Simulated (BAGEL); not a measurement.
**SiH3F (SMILES F[SiH3]) at HF/def2-TZVPP (density fitting with qzvpp-jkfit)**

What is the energy change on altering one bond length of SiH3F at HF/def2-TZVPP (density fitting with qzvpp-jkfit)? 

Program for the calculation: BAGEL 1.2.2.

18 further runs of the same task are left out: 1 that didn't finish, 17 set aside as unsound or not needed.

### 1 Starting point

SiH3F has 5 atoms, charge 0, and is taken as a singlet. SMILES: `F[SiH3]`. The shape is that of a PBE0-D4/def2-TZVP optimisation.

Bond lengths: F1–Si2 1.600 Å, Si2–H3 1.482 Å, Si2–H4 1.482 Å, Si2–H5 1.482 Å. Angles: F1–Si2–H3 108.3°, F1–Si2–H4 108.3°, F1–Si2–H5 108.3°, H3–Si2–H4 110.6°, H3–Si2–H5 110.6°, H4–Si2–H5 110.6°.

### 2 The energy at HF/def2-TZVPP (density fitting with qzvpp-jkfit)

Contents of hf.json:

```json
{ "bagel": [

{
  "title": "molecule",
  "basis": "tzvpp",
  "df_basis": "qzvpp-jkfit",
  "angstrom": true,
  "geometry": [
    { "atom": "F", "xyz": [   -1.274600,    0.162800,    0.858000 ] },
    { "atom": "Si", "xyz": [    0.043300,   -0.019300,   -0.030700 ] },
    { "atom": "H", "xyz": [   -0.367800,   -0.192600,   -1.443700 ] },
    { "atom": "H", "xyz": [    0.768600,   -1.217900,    0.451600 ] },
    { "atom": "H", "xyz": [    0.880500,    1.193400,    0.123400 ] }
  ]
},
{
  "title": "hf"
},
{
  "title": "print",
  "file": "orbitals.molden",
  "orbitals": true
}

]}
```

Command:

```console
$ BAGEL_NUM_THREADS=1 BAGEL hf.json > hf.out
```

The log of the run:

```text
* using 1 threads per process

  ===============================================================
  ===============================================================

  *** Geometry ***

  { "atom" : "F", "xyz" : [     -2.408645,      0.307647,      1.621385 ] },
  { "atom" : "Si", "xyz" : [      0.081825,     -0.036472,     -0.058015 ] },
  { "atom" : "H", "xyz" : [     -0.695041,     -0.363961,     -2.728198 ] },
  { "atom" : "H", "xyz" : [      1.452444,     -2.301497,      0.853400 ] },
  { "atom" : "H", "xyz" : [      1.663904,      2.255199,      0.233192 ] },

  Number of auxiliary basis functions:      259

  Since a DF basis is specified, we compute 2- and 3-index integrals:
    o Being stored without compression. Storage requirement is 0.027 GB

  Number of basis functions:      115
  Number of electrons      :       26

    * METHOD: MOLECULE                             0.12

  *** RHF ***

  === Nuclear Repulsion ===
    63.0428072243

      * DIIS with orbital gradients will be used.

  === RHF iteration (tzvpp) ===
      0       -390.08753419          0.01769008           0.03
      1       -390.17312656          0.01217491           0.03
      2       -390.23109154          0.00124432           0.03
      3       -390.23206228          0.00012897           0.03
      4       -390.23207284          0.00002949           0.03
      5       -390.23207339          0.00000564           0.03
      6       -390.23207341          0.00000094           0.03
      7       -390.23207341          0.00000016           0.03
      8       -390.23207341          0.00000003           0.03
      9       -390.23207341          0.00000001           0.03
     10       -390.23207341          0.00000000           0.03
    * SCF iteration converged.

    * Permanent dipole moment:
           (   -0.465147,     0.064210,     0.313551) a.u.

    * METHOD: HF                                   0.42

    * METHOD: PRINT                                0.03

  ===============================================================
```

Run time: 0.74 s. Hardware: 1 thread of Arm Neoverse V1, shared host.

### 3 The distorted shape, same level

Contents of calc.json:

```json
{ "bagel": [

{
  "title": "molecule",
  "basis": "tzvpp",
  "df_basis": "qzvpp-jkfit",
  "angstrom": "true",
  "geometry": [
    { "atom": "F", "xyz": [   -0.781271,    0.370764,    2.553632 ] },
    { "atom": "Si", "xyz": [    0.536629,    0.188664,    1.664932 ] },
    { "atom": "H", "xyz": [   -0.367800,   -0.192600,   -1.443700 ] },
    { "atom": "H", "xyz": [    1.261929,   -1.009936,    2.147232 ] },
    { "atom": "H", "xyz": [    1.373829,    1.401364,    1.819032 ] }
  ]
},
{ "title": "hf" },
{ "title": "print", "file": "orbitals.molden", "orbitals": "true" }

]}
```

Command:

```console
$ BAGEL_NUM_THREADS=1 BAGEL calc.json > calc.out
```

The log of the run:

```text
* using 1 threads per process

  ===============================================================
  ===============================================================

  *** Geometry ***

  { "atom" : "F", "xyz" : [     -1.476388,      0.700642,      4.825665 ] },
  { "atom" : "Si", "xyz" : [      1.014082,      0.356523,      3.146265 ] },
  { "atom" : "H", "xyz" : [     -0.695041,     -0.363961,     -2.728198 ] },
  { "atom" : "H", "xyz" : [      2.384700,     -1.908502,      4.057680 ] },
  { "atom" : "H", "xyz" : [      2.596161,      2.648194,      3.437472 ] },

  Number of auxiliary basis functions:      259

  Since a DF basis is specified, we compute 2- and 3-index integrals:
    o Being stored without compression. Storage requirement is 0.027 GB

  Number of basis functions:      115
  Number of electrons      :       26

    * METHOD: MOLECULE                             0.11

  *** RHF ***

  === Nuclear Repulsion ===
    59.4120454618

      * DIIS with orbital gradients will be used.

  === RHF iteration (tzvpp) ===
      0       -389.87620771          0.01795093           0.03
      1       -389.96122885          0.01300029           0.03
      2       -390.02863944          0.00109323           0.03
      3       -390.02968132          0.00023315           0.03
      4       -390.02972217          0.00005740           0.03
      5       -390.02972614          0.00001852           0.03
      6       -390.02972648          0.00000488           0.03
      7       -390.02972651          0.00000118           0.03
      8       -390.02972651          0.00000040           0.03
      9       -390.02972651          0.00000018           0.03
     10       -390.02972651          0.00000003           0.03
     11       -390.02972651          0.00000001           0.03
    * SCF iteration converged.

    * Permanent dipole moment:
           (   -0.898599,    -0.105504,    -1.080909) a.u.

    * METHOD: HF                                   0.44

    * METHOD: PRINT                                0.03

  ===============================================================
```

Run time: 0.73 s. Hardware: 1 thread of Arm Neoverse V1, shared host.

### 4 Outcome

At HF/def2-TZVPP (density fitting with qzvpp-jkfit):

| quantity | value |
| --- | --- |
| first shape: total energy | -390.23207 Eh |
| first shape: dipole moment | 1.44 D |
| first shape: HOMO energy | -13.36 eV |
| first shape: LUMO energy | 2.91 eV |
| first shape: HOMO–LUMO gap | 16.27 eV |
| distorted shape: total energy | -390.02973 Eh |
| distorted shape: dipole moment | 3.58 D |
| distorted shape: HOMO energy | -8.32 eV |
| distorted shape: LUMO energy | -1.06 eV |
| distorted shape: HOMO–LUMO gap | 7.26 eV |
| energy change with the Si2–H3 bond stretched from 1.482 to 3.260 Å | 5.506 eV |

In words: One bond (distorted shape) is far stretched, which a spin-restricted single reference describes badly; a broken-symmetry solution may lie lower. With the Si2–H3 bond stretched from 1.482 to 3.260 Å the energy rises by 5.51 eV (127 kcal/mol). The first shape isn't relaxed at this level, so the change isn't measured from a minimum. A restricted reference can't describe the breaking bond well at this length.
